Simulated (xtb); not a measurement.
# GFN1-xTB run of CH4BO (SMILES C[B]O)

We compute a geometry optimisation of CH4BO. 

The calculation is run with xtb 6.7.1 later snapshot.

7 further runs of the same task are left out: 7 set aside as unsound or not needed.

### 1 The system as given

CH4BO has 7 atoms, charge 0, and is taken as a doublet. As SMILES, `C[B]O`. The shape is that of a GFN2-xTB optimisation. This is one conformer, not always the lowest. The run starts from this shape.

Bond lengths: C1–B2 1.595 Å, B2–O3 1.317 Å, C1–H4 1.094 Å, C1–H5 1.087 Å, C1–H6 1.089 Å, O3–H7 0.969 Å. Angles: C1–B2–O3 125.5°, B2–C1–H4 111.7°, B2–C1–H5 112.9°, B2–C1–H6 110.2°, B2–O3–H7 122.0°, H4–C1–H5 107.6°, H4–C1–H6 107.5°, H5–C1–H6 106.5°.

### 2 A structure relaxation at GFN1-xTB

geom.xyz reads:

```xyz
7

C     -0.620160     0.430580    -0.276380
B      0.937580     0.385370     0.064170
O      1.584990    -0.655990     0.544630
H     -1.065730    -0.568880    -0.269510
H     -0.828250     0.877340    -1.245580
H     -1.150060     1.030780     0.461730
H      1.141630    -1.499200     0.720940
```

The run is started by

```sh
$ xtb geom.xyz --gfn 1 --opt vtight --uhf 1 --parallel 1 > run.log
```

Standard output:

```text
* xtb version 6.7.1
[...]
          :  # basis functions                  20          :
[...]
          :  # electrons                        17          :
[...]
          :  Hamiltonian                  GFN1-xTB          :
[...]
          :  net charge                          0          :
          :  unpaired electrons                  1          :
[...]
   *** convergence criteria satisfied after 10 iterations ***
[...]
   *** GEOMETRY OPTIMIZATION CONVERGED AFTER 22 ITERATIONS ***
[...]
   *** convergence criteria satisfied after 3 iterations ***
[...]
         ::                     SUMMARY                     ::
         :::::::::::::::::::::::::::::::::::::::::::::::::::::
         :: total energy             -10.338777928349 Eh    ::
         :: gradient norm              0.000040874342 Eh/a0 ::
         :: HOMO-LUMO gap              2.918354871590 eV    ::
         ::.................................................::
         :: SCC energy               -10.440696612964 Eh    ::
         :: -> electrostatic           0.036582431106 Eh    ::
         :: repulsion energy           0.103239759246 Eh    ::
         :: dispersion energy         -0.001321074631 Eh    ::
         :: halogen bond corr.         0.000000000000 Eh    ::
         :: add. restraining           0.000000000000 Eh    ::
         :: total charge              -0.000000000000 e     ::
         :::::::::::::::::::::::::::::::::::::::::::::::::::::
[...]
         9        1.0000           -0.3081693              -8.3857 (HOMO)
        10                         -0.2009217              -5.4674 (LUMO)
[...]
     #   Z sym  total        # sym  WBO       # sym  WBO       # sym  WBO
 ---------------------------------------------------------------------------
     1   6      3.967 --     2      1.023     5      0.974     6      0.970
                             4      0.968
     2   5      2.422 --     3      1.264     1      1.023
     3   8      2.141 --     2      1.264     7      0.838
     4   1      1.005 --     1      0.968
     5   1      1.021 --     1      0.974
     6   1      1.019 --     1      0.970
     7   1      0.895 --     3      0.838
 ---------------------------------------------------------------------------
[...]
          | TOTAL ENERGY              -10.338777928349 Eh   |
          | GRADIENT NORM               0.000040874342 Eh/α |
          | HOMO-LUMO GAP               2.918354871590 eV   |
           -------------------------------------------------
[...]
```

Standard error:

```text
normal termination of xtb
```

It took 0.054 s on 1 thread of Arm Neoverse V2, shared host.

The path in brief:

```
step  energy from the first frame kept (eV)
   0                                 0.0000
   1                                -0.0339
   2                                -0.0379
   3                                -0.0381
   4                                -0.0381
   5                                -0.0381
   6                                -0.0381
   7                                -0.0381
   8                                -0.0381
   9                                -0.0381
  10                                -0.0381
  11                                -0.0382
  12                                -0.0382
  13                                -0.0382
  14                                -0.0382
  15                                -0.0382
  16                                -0.0382
  17                                -0.0382
  18                                -0.0382
  19                                -0.0382
  20                                -0.0382
  21                                -0.0382
```

After the run. Bond lengths: C1–B2 1.592 Å, B2–O3 1.348 Å, C1–H4 1.094 Å, C1–H5 1.088 Å, C1–H6 1.088 Å, O3–H7 0.965 Å. Angles: C1–B2–O3 121.7°, B2–C1–H4 111.7°, B2–C1–H5 110.2°, B2–C1–H6 109.1°, B2–O3–H7 123.0°, H4–C1–H5 109.1°, H4–C1–H6 109.0°, H5–C1–H6 107.6°.

### 3 Outcome

Level: GFN1-xTB.

| quantity | value |
| --- | --- |
| total energy at the end | -10.33878 Eh |
| dipole moment | 2.25 D |
| HOMO energy (partly filled) | -8.39 eV |
| LUMO energy | -5.47 eV |
| dispersion energy | -3.47 kJ/mol |

At the final geometry: Bond lengths: C1–B2 1.592 Å, B2–O3 1.348 Å, C1–H4 1.094 Å, C1–H5 1.088 Å, C1–H6 1.088 Å, O3–H7 0.965 Å. Angles: C1–B2–O3 121.7°, B2–C1–H4 111.7°, B2–C1–H5 110.2°, B2–C1–H6 109.1°, B2–O3–H7 123.0°, H4–C1–H5 109.1°, H4–C1–H6 109.0°, H5–C1–H6 107.6°. The optimisation took 22 steps and changed the energy by -0.038 eV. Mulliken charges run from -0.54 on O3 to +0.35 on H7.
